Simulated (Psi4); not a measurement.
# CH4N (SMILES [CH2]N) at 4 levels

Aim: a comparison of 4 runs (UHF-D4/6-311G**, UB3LYP/6-31G*, UMP2/cc-pVTZ-DK) of CH4N. 

The results are computed with Psi4 1.11.

2 further runs of the same task are left out: 2 set aside as unsound or not needed.

## 1. The structure to begin with

CH4N: 6 atoms, total charge 0, spin state doublet. As SMILES, `[CH2]N`. The coordinates come from a PBE0-D4/def2-TZVP relaxation. This is one conformer, not always the lowest.

Bond lengths: C1–N2 1.386 Å, C1–H3 1.082 Å, C1–H4 1.082 Å, N2–H5 1.008 Å, N2–H6 1.008 Å. Angles: C1–N2–H5 115.5°, C1–N2–H6 115.5°, N2–C1–H3 116.9°, N2–C1–H4 116.8°, H5–N2–H6 111.4°, H3–C1–H4 118.6°.

## 2. A single-point energy at UHF-D4/6-311G(d,p) (density fitting) (run 1)

The input, run.py:

```python
import psi4

psi4.set_memory(1600000000)
psi4.set_num_threads(1)
psi4.set_output_file('psi4.out', False)

m = psi4.geometry("""
0 2
C     -0.319900    -0.571400    -0.195400
N      0.368400     0.544400     0.254100
H     -1.285500    -0.763000     0.252600
H      0.275200    -1.412900    -0.523600
H      1.200400     0.778600    -0.264400
H     -0.196500     1.360300     0.430400
symmetry c1
""")

psi4.set_options({
    'basis': '6-311G**',
    'reference': 'uhf',
    'scf_type': 'mem_df',
    'diis_max_vecs': 8,
    'scf_initial_accelerator': 'adiis',
    'diis': False,
    'maxiter': 50,
})

result, w = psi4.energy("hf-d4", return_wfn=True)
print(f'total energy {result:.8f} hartree = {result * 27.211386:.5f} eV')
```

The run is started by

```sh
$ python run.py
```

psi4.out:

```text
[...]
  Running in c1 symmetry.
[...]
  Nuclear repulsion =   37.294117751154822
[...]
  Multiplicity = 2
[...]
  Nalpha       = 9
  Nbeta        = 8
[...]
    Number of basis functions: 60
[...]
   @DF-UHF iter   1:   -94.55307232097522   -5.79343e-01   5.83288e-03 ADIIS
[...]
   @DF-UHF iter  26:   -94.62664043151815   -7.56188e-09   8.44002e-07
[...]
   @S^2 Observed:                7.613642650E-01
[...]
    Orbital Energies [Eh]
    ---------------------
    Alpha Occupied:
       1A    -15.550432     2A    -11.235587     3A     -1.198729
       4A     -0.886164     5A     -0.691886     6A     -0.610342
       7A     -0.535102     8A     -0.523518     9A     -0.290215
    Alpha Virtual:
      10A      0.161154    11A      0.192762    12A      0.197532
      13A      0.261926    14A      0.401319    15A      0.505765
      16A      0.525618    17A      0.565894    18A      0.605191
      19A      0.627662    20A      0.704470    21A      0.823622
      22A      0.840769    23A      0.876698    24A      0.946968
      25A      0.975526    26A      1.233462    27A      1.339015
[...]
  @DF-UHF Final Energy:   -94.62664043151815
   => Energetics <=
    Nuclear Repulsion Energy =             37.2941177511548219
    One-Electron Energy =                -201.3257349854224572
    Two-Electron Energy =                  69.4127497356771528
    Total Energy =                        -94.6266404315181546
  UHF NO Occupations:
  HONO-2 :    7  A 1.9984576
  HONO-1 :    8  A 1.9968918
[...]
 Multipole Moments:
 ------------------------------------------------------------------------------------
     Multipole            Electronic (a.u.)      Nuclear  (a.u.)        Total (a.u.)
 ------------------------------------------------------------------------------------
 L = 1.  Multiply by 2.5417464519 to convert [e a0] to [Debye]
 Dipole X            :          0.2265554           -0.1709349            0.0556205
 Dipole Y            :          0.4657982           -0.1272378            0.3385604
 Dipole Z            :          0.0657795           -0.2373472           -0.1715677
 Magnitude           :                                                    0.3836043
[...]
```

Standard output:

```text
total energy -94.62664043 hartree = -2574.92204 eV
```

Wall time 5.1 s (1 thread of Intel Xeon Platinum 8259CL at 2.50GHz (Skylake/Cascade Lake), shared host); peak memory 0.2 GiB.

## 3. The energy at UB3LYP/6-31G(d) (Cartesian functions) (run 2)

The input, calc.in:

```
memory 1.6 GB

molecule geom {
  0 2
  C
  N 1 1.385935
  H 1 1.081572 2 116.85026
  H 1 1.081657 3 118.6231 2 148.51794
  H 2 1.007927 1 115.47865 3 -171.65663
  H 2 1.007912 5 111.37855 1 -134.28118
  units angstrom
  symmetry c1
}

set {
  reference            uks
  puream               false
  e_convergence        1e-09
  d_convergence        1e-08
  scf_type             pk
  dft_radial_points    99
  dft_spherical_points 590
  maxiter              200
}

e_tot = energy("b3lyp/6-31G*")
```

The run is started by

```sh
$ psi4 calc.in calc.out -n 1
```

calc.out:

```text
[...]
  Running in c1 symmetry.
[...]
  Nuclear repulsion =   37.294119790171010
[...]
  Multiplicity = 2
[...]
  Nalpha       = 9
  Nbeta        = 8
[...]
    Number of basis functions: 38
[...]
   @UKS iter   1:   -95.00028330779496   -2.20388e-01   1.67229e-02 ADIIS/DIIS
[...]
   @UKS iter  12:   -95.19514595601322   -4.26326e-13   3.10632e-09 DIIS
[...]
   @S^2 Observed:                7.529971300E-01
[...]
    Orbital Energies [Eh]
    ---------------------
    Alpha Occupied:
       1A    -14.337382     2A    -10.182379     3A     -0.896715
       4A     -0.637975     5A     -0.517387     6A     -0.442738
       7A     -0.376592     8A     -0.334339     9A     -0.133372
    Alpha Virtual:
      10A      0.084439    11A      0.136503    12A      0.148912
      13A      0.217942    14A      0.283194    15A      0.561513
      16A      0.564792    17A      0.596228    18A      0.698888
      19A      0.712104    20A      0.803341    21A      0.830880
      22A      0.904283    23A      0.919971    24A      0.955577
      25A      1.016594    26A      1.219503    27A      1.477997
[...]
  @UKS Final Energy:   -95.19514595601322
   => Energetics <=
    Nuclear Repulsion Energy =             37.2941197901710098
    One-Electron Energy =                -201.4802679195287283
    Two-Electron Energy =                  80.1716433261897805
    DFT Exchange-Correlation Energy =     -11.1806411528452792
    Empirical Dispersion Energy =           0.0000000000000000
    VV10 Nonlocal Energy =                  0.0000000000000000
    Total Energy =                        -95.1951459560132207
[...]
 Multipole Moments:
 ------------------------------------------------------------------------------------
     Multipole            Electronic (a.u.)      Nuclear  (a.u.)        Total (a.u.)
 ------------------------------------------------------------------------------------
 L = 1.  Multiply by 2.5417464519 to convert [e a0] to [Debye]
 Dipole X            :          0.1076008            0.1720737            0.2796745
 Dipole Y            :         -0.0296117           -0.0476843           -0.0772960
 Dipole Z            :          0.6559946           -0.2643080            0.3916866
 Magnitude           :                                                    0.4874535
[...]
```

Run time: 17 s. Hardware: 1 thread of Intel Xeon Platinum 8259CL at 2.50GHz (Skylake/Cascade Lake), shared host; peak memory 0.59 GiB.

Run 3 isn't shown in full; the table further down has it.

## 4. The energy at UMP2/cc-pVTZ-DK (density fitting, density fitting for correlation) (run 4)

The input, run.py:

```python
import psi4

psi4.set_memory(1600000000)
psi4.set_num_threads(1)
psi4.core.set_output_file('run.log', False)

geom = psi4.geometry("""
0 2
C
N 1 1.385935
H 1 1.081572 2 116.85026
H 1 1.081657 3 118.6231 2 148.51794
H 2 1.007927 1 115.47865 3 -171.65663
H 2 1.007912 5 111.37855 1 -134.28118
units angstrom
symmetry c1
""")

psi4.set_options({
    'reference': 'uhf',
    'freeze_core': True,
    'mp2_type': 'df',
})

E, wfn = psi4.energy('mp2/cc-pVTZ-DK', return_wfn=True)
print(f'mp2/cc-pVTZ-DK energy: {E:.10f} Eh')
```

The run is started by

```sh
$ python run.py
```

run.log:

```text
[...]
  Running in c1 symmetry.
[...]
  Nuclear repulsion =   37.294119790171010
[...]
  Multiplicity = 2
[...]
  Nalpha       = 9
  Nbeta        = 8
[...]
    Number of basis functions: 116
[...]
   @DF-UHF iter   1:   -94.54893707569158   -5.81540e-01   3.16594e-03 ADIIS/DIIS
[...]
   @DF-UHF iter  14:   -94.62758305959304   -1.42109e-11   6.63246e-09 DIIS
[...]
   @S^2 Observed:                7.624885413E-01
[...]
    Orbital Energies [Eh]
    ---------------------
    Alpha Occupied:
       1A    -15.554817     2A    -11.237688     3A     -1.200408
       4A     -0.887188     5A     -0.693101     6A     -0.611651
       7A     -0.535932     8A     -0.525467     9A     -0.292224
    Alpha Virtual:
      10A      0.143935    11A      0.181019    12A      0.186789
      13A      0.245664    14A      0.326000    15A      0.440521
      16A      0.463933    17A      0.500032    18A      0.519033
      19A      0.527257    20A      0.601436    21A      0.632902
      22A      0.633937    23A      0.658216    24A      0.730310
      25A      0.735053    26A      0.811578    27A      0.839754
[...]
  @DF-UHF Final Energy:   -94.62758305959304
   => Energetics <=
    Nuclear Repulsion Energy =             37.2941197901710098
    One-Electron Energy =                -201.3073929886085693
    Two-Electron Energy =                  69.3856901388445237
    Total Energy =                        -94.6275830595930358
  UHF NO Occupations:
  HONO-2 :    7  A 1.9982420
  HONO-1 :    8  A 1.9965237
[...]
 Multipole Moments:
 ------------------------------------------------------------------------------------
     Multipole            Electronic (a.u.)      Nuclear  (a.u.)        Total (a.u.)
 ------------------------------------------------------------------------------------
 L = 1.  Multiply by 2.5417464519 to convert [e a0] to [Debye]
 Dipole X            :          0.0882952            0.1720737            0.2603689
 Dipole Y            :         -0.0242763           -0.0476843           -0.0719606
 Dipole Z            :          0.5231406           -0.2643080            0.2588325
 Magnitude           :                                                    0.3741184
[...]
```

The script printed:

```text
mp2/cc-pVTZ-DK energy: -94.9973726861 Eh
```

Run time: 3.9 s. Hardware: 1 thread of Intel Xeon Platinum 8259CL at 2.50GHz (Skylake/Cascade Lake), shared host; peak memory 0.26 GiB.

## 5. The series

```csv
run,level,integrals,integral approximation,energy (Eh),HOMO energy (eV),LUMO energy (eV),⟨S²⟩,wall time
1,UHF-D4/6-311G** (density fitting),mem_df,program's default,-94.626640,-7.90,4.39,0.761,5.1 s
2,UB3LYP/6-31G* (Cartesian functions),pk,none,-95.195146,-3.63,0.26,0.753,17 s
3,"UMP2/cc-pVTZ-DK (DKH2, density fitting, density fitting for correlation)",df,program's default,-95.043725,-7.95,3.91,0.762,4.5 s
4,"UMP2/cc-pVTZ-DK (density fitting, density fitting for correlation)",df,program's default,-94.997373,-7.95,3.92,0.762,3.9 s
```

## 6. Results

| quantity | value |
| --- | --- |
| run 4: total energy | -94.99737 Eh |
| run 4: HOMO energy (Hartree–Fock orbitals) (highest over α and β) | -7.95 eV |
| run 4: LUMO energy (Hartree–Fock orbitals) (lowest over α and β) | 3.92 eV |
| run 4: correlation energy (2 core orbitals frozen) | -369.8 mEh |
| run 4: ⟨S²⟩ of the reference determinant | 0.762 |

What this shows: In run 4 relativity is left out where basis or elements ask for it. All runs together took 30 s, the longest 17 s.
